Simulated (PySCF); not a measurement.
Gas-phase reaction: 2 BH2F + H2O2 = 2 BOF + 6 H

Computed with PySCF and rigid-rotor harmonic-oscillator thermochemistry at 1 bar. S°(298 K) at PBE0/def2-TZVP differs from the NASA 1993 table for H2O2 (-8 J/mol/K); whether the harmonic model or the table's entry is off was not settled. † marks an energy on the PBE0/def2-TZVP geometry and frequencies; other levels use their own. MP2 freezes the core. Open shells (unrestricted): H (multiplicity 2); the rest are closed-shell singlets. No R ln 2 is added for the mirror-image form of H2O2. BH2F: computed as isolated molecules; such fragments, hydroxides, amides, oligomers or adducts are transient or little studied in the gas. MP2 isn't extrapolated to the basis-set limit; its ΔH°(298 K) is 697.4 kJ in def2-SVP and 792.5 kJ in def2-TZVPP. The harmonic model lacks anharmonicity and excited electronic states, which grow with temperature; levels with a mode under 35 cm⁻¹ are left out. Internal rotation in H2O2 is treated as a harmonic vibration of one conformer, which makes the entropy rough.

| level | ΔE electronic, kJ | ΔH°(298 K), kJ | ΔS°(298 K), J/K | ΔG°(1200 K), kJ |
|---|---|---|---|---|
| BLYP/def2-TZVP† | 980 | 867 | 465 | 253 |
| MP2/def2-TZVPP† | 905 | 793 | 465 | 178 |
| PBE0/def2-QZVP† | 982 | 870 | 465 | 255 |
| PBE0/def2-SVP† | 951 | 838 | 465 | 223 |
| PBE0/def2-TZVP | 975 | 862 | 465 | 247 |
| r2SCAN/def2-TZVP† | 982 | 870 | 465 | 255 |
| LDA/def2-TZVP† | 1094 | 981 | 465 | 367 |
ΔH° is lowest at MP2/def2-TZVPP† and highest at LDA/def2-TZVP†. No reference value is set beside these.
